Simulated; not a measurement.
Input file for the program: U-CCSD(T)/cc-pVDZ on C2H4O (SMILES CC=O), a point of a bond scan (R = 1.200 Å).

Input:
```yaml
crystal:
  periodic: [false, false, false]
  atoms:
    - {symbol: C, position_ang: [-1.15037850, 0.20769408, -0.11331610]}
    - {symbol: C, position_ang: [0.02485780, 0.26183016, 0.12460074]}
    - {symbol: O, position_ang: [0.81709388, -0.60698699, -0.13025666]}
    - {symbol: H, position_ang: [-1.43028671, 1.04635576, -0.75764252]}
    - {symbol: H, position_ang: [-1.71561712, 0.32455329, 0.81604271]}
    - {symbol: H, position_ang: [-1.40678075, -0.73523191, -0.59229731]}
    - {symbol: H, position_ang: [0.36192154, 1.20006309, 0.61605440]}
basis:
  gaussian:
    orbitals: cc-pVDZ
correlation: {method: ccsd_t, electrons: outside_noble_gas}
scf: {omitted_lower_state_checks: [cluster_reference]}
magnetization: {spin_polarized: true, initial_magnetization: 0}
```

It printed:

```
WARN dft: RAYON_NUM_THREADS=2 ignored (pool sized by the plan → 2); use --threads N
Functional definition: HF
these checks for a lower state are left out or cut short: cluster_reference
integrals: 0.05 GiB planned
561 factors; integrals over basis functions are off by at most 9.5e-4 eV
mean field: 0.14 GiB planned
mean field evaluation 1: about -4155.7339 eV, gradient 2.5e1 eV
mean field evaluation 2: about -4155.8750 eV, gradient 2.5e1 eV
mean field evaluation 4: about -4158.7886 eV, gradient 2.9e0 eV
mean field evaluation 8: about -4158.8605 eV, gradient 1.7e-3 eV
mean field evaluation 16: about -4158.7674 eV, gradient 9.5e-1 eV
mean field -4158.86049648 eV, -152.8353042689 hartree, gradient 1.7e-6 eV, S^2 0.000000; 2 other end points of the search recorded, 0 dependent functions left out
3 core orbitals not correlated
reference -4158.86049648 eV, -152.8353042689 hartree; 9, 9 occupied and 50, 50 virtual orbitals, 561 factors
second order -12.37830967 eV of doubles, -0.00000000 eV of singles
coupled cluster: 0.22 GiB planned
cycle   1  -12.63864765 eV  change   -2.6e-1 eV  update   9.1e-2
cycle   2  -12.98176276 eV  change   -3.4e-1 eV  update   2.8e-2
cycle   3  -13.08487873 eV  change   -1.0e-1 eV  update   1.6e-2
cycle   4  -13.08344764 eV  change    1.4e-3 eV  update   4.2e-3
cycle   5  -13.08183950 eV  change    1.6e-3 eV  update   1.8e-3
cycle   6  -13.08193331 eV  change   -9.4e-5 eV  update   5.1e-4
cycle   7  -13.08180055 eV  change    1.3e-4 eV  update   1.7e-4
cycle   8  -13.08180383 eV  change   -3.3e-6 eV  update   4.9e-5
cycle   9  -13.08181402 eV  change   -1.0e-5 eV  update   1.7e-5
perturbative correction -0.39067011 eV, -0.0143568616 hartree
Total energy: -4172.33298061 eV, -153.3304089285 hartree
Checks for a lower state left out: cluster_reference
```

The run converged.

Cost: roughly 5 core-seconds.
